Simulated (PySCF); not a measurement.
A molecule has these computed properties:

- mean static polarisability (PBE/def2-TZVPD, PySCF; gas phase, geometry TPSSh-D3(BJ)/def2-SVP): 46.4 bohr³
- mean static polarisability (ωB97X/def2-TZVPD, PySCF; gas phase, geometry TPSSh-D3(BJ)/def2-SVP): 43.4 bohr³
- dipole moment (ωB97X/def2-TZVPD, PySCF; gas phase, geometry TPSSh-D3(BJ)/def2-SVP): 0.33 D
- mean static polarisability (r2SCAN/def2-TZVPD, PySCF; gas phase, geometry B3LYP-D3(BJ)/def2-SVP): 44.4 bohr³
- dipole moment (PBE/def2-TZVPD, PySCF; gas phase, geometry TPSSh-D3(BJ)/def2-SVP): 0.28 D
- dipole moment (r2SCAN/def2-TZVPD, PySCF; gas phase, geometry B3LYP-D3(BJ)/def2-SVP): 0.27 D

Task: To which candidate do these values belong?
A) FOS (SMILES O=[S]F, multiplicity 2)
B) CsF⁺ cation (SMILES of the neutral [F][Cs], charge +1, multiplicity 2)
C) CCl2F (SMILES F[C](Cl)Cl, multiplicity 2)
D) CH2F2 (SMILES FCF)

Result: C, CCl2F (SMILES F[C](Cl)Cl, multiplicity 2). The others differ: CsF⁺ cation (SMILES of the neutral [F][Cs], charge +1, multiplicity 2) has mean static polarisability 19.9 bohr³ (PBE/def2-TZVPD, PySCF; gas phase, geometry PBE0-D3(BJ)/def2-TZVPD) and mean static polarisability 19.1 bohr³ (ωB97X/def2-TZVPD, PySCF; gas phase, geometry PBE0-D3(BJ)/def2-TZVPD); FOS (SMILES O=[S]F, multiplicity 2) has dipole moment 1.51 D (PBE/def2-TZVPD, PySCF; gas phase, geometry B3LYP-D3(BJ)/def2-TZVP) and mean static polarisability 26.2 bohr³ (PBE/def2-TZVPD, PySCF; gas phase, geometry B3LYP-D3(BJ)/def2-TZVP); CH2F2 (SMILES FCF) has dipole moment 1.81 D (PBE/def2-TZVPD, PySCF; gas phase, geometry ωB97X-D3(BJ)/def2-TZVP) and mean static polarisability 19.0 bohr³ (PBE/def2-TZVPD, PySCF; gas phase, geometry ωB97X-D3(BJ)/def2-TZVP).
